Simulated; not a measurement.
Geometry optimisation, RKS PBE-D4/def2-SVP.

The input (input.yaml):

```yaml
crystal:
  periodic: [false, false, false]
  atoms:
    - { symbol: O, position_ang: [-0.5484, 0.2284, -1.2205] }
    - { symbol: C, position_ang: [0.548, 0.675, -0.505] }
    - { symbol: S, position_ang: [1.3064, -0.7143, 0.3177] }
    - { symbol: P, position_ang: [-0.077, -1.6422, 1.4926] }
    - { symbol: H, position_ang: [-0.8873, 1.0409, -1.7575] }
    - { symbol: H, position_ang: [0.2556, 1.4469, 0.2305] }
    - { symbol: H, position_ang: [1.2964, 1.1266, -1.194] }
    - { symbol: H, position_ang: [0.74077, -1.69694, 2.68086] }
    - { symbol: H, position_ang: [0.1872, -3.04606, 1.15397] }
basis:
  gaussian: { orbitals: def2-SVP }
hamiltonian:
  xc: pbe
  dispersion: d4
relax:
  f_tol: 0.015
  max_steps: 40
```

Command:

```bash
$ dft run input.yaml --threads 1 --pin off --max-ram 2048MiB --backend cpu --events-out ev --progress --plain --runs-dir out
```

Where does it end, and by what steps?

The run converged. After 22 steps the energy has fallen by 0.553 eV; H5 moved furthest, 1.33 Å.

```json
{"step": "0", "energy less start (eV)": "0.0000", "largest force component (eV/Å)": "2.749", "accepted": "yes"}
{"step": "1", "energy less start (eV)": "-0.3320", "largest force component (eV/Å)": "0.804", "accepted": "yes"}
{"step": "2", "energy less start (eV)": "-0.3699", "largest force component (eV/Å)": "0.346", "accepted": "yes"}
{"step": "3", "energy less start (eV)": "-0.3798", "largest force component (eV/Å)": "0.112", "accepted": "yes"}
{"step": "4", "energy less start (eV)": "-0.3944", "largest force component (eV/Å)": "0.133", "accepted": "yes"}
{"step": "5", "energy less start (eV)": "-0.3812", "largest force component (eV/Å)": "1.157", "accepted": "no"}
{"step": "6", "energy less start (eV)": "-0.4032", "largest force component (eV/Å)": "0.080", "accepted": "yes"}
{"step": "7", "energy less start (eV)": "-0.4098", "largest force component (eV/Å)": "0.276", "accepted": "yes"}
{"step": "8", "energy less start (eV)": "-0.4121", "largest force component (eV/Å)": "0.293", "accepted": "yes"}
{"step": "9", "energy less start (eV)": "-0.4176", "largest force component (eV/Å)": "0.345", "accepted": "yes"}
{"step": "10", "energy less start (eV)": "-0.4169", "largest force component (eV/Å)": "0.438", "accepted": "no"}
{"step": "11", "energy less start (eV)": "-0.4320", "largest force component (eV/Å)": "0.296", "accepted": "yes"}
{"step": "12", "energy less start (eV)": "-0.4455", "largest force component (eV/Å)": "0.233", "accepted": "yes"}
{"step": "13", "energy less start (eV)": "-0.4672", "largest force component (eV/Å)": "0.393", "accepted": "yes"}
{"step": "14", "energy less start (eV)": "-0.5018", "largest force component (eV/Å)": "0.467", "accepted": "yes"}
{"step": "15", "energy less start (eV)": "-0.5192", "largest force component (eV/Å)": "0.550", "accepted": "yes"}
{"step": "16", "energy less start (eV)": "-0.5141", "largest force component (eV/Å)": "0.492", "accepted": "no"}
{"step": "17", "energy less start (eV)": "-0.5445", "largest force component (eV/Å)": "0.151", "accepted": "yes"}
{"step": "18", "energy less start (eV)": "-0.5507", "largest force component (eV/Å)": "0.142", "accepted": "yes"}
{"step": "19", "energy less start (eV)": "-0.5520", "largest force component (eV/Å)": "0.076", "accepted": "yes"}
{"step": "20", "energy less start (eV)": "-0.5523", "largest force component (eV/Å)": "0.157", "accepted": "yes"}
{"step": "21", "energy less start (eV)": "-0.5528", "largest force component (eV/Å)": "0.035", "accepted": "yes"}
{"step": "22", "energy less start (eV)": "-0.5529", "largest force component (eV/Å)": "0.012", "accepted": "yes"}
```

```xyz
9
Properties=species:S:1:pos:R:3
O -0.385 0.414 -1.431
C 0.662 0.757 -0.590
S 1.553 -0.686 0.216
P -0.148 -1.428 1.280
H -1.109 0.080 -0.864
H 0.363 1.448 0.231
H 1.458 1.239 -1.193
H 0.436 -1.581 2.588
H -0.009 -2.825 0.962
```

Run time: 70 s on 1 thread of Arm Neoverse V1, on a shared host, peak memory 0.14 GiB.
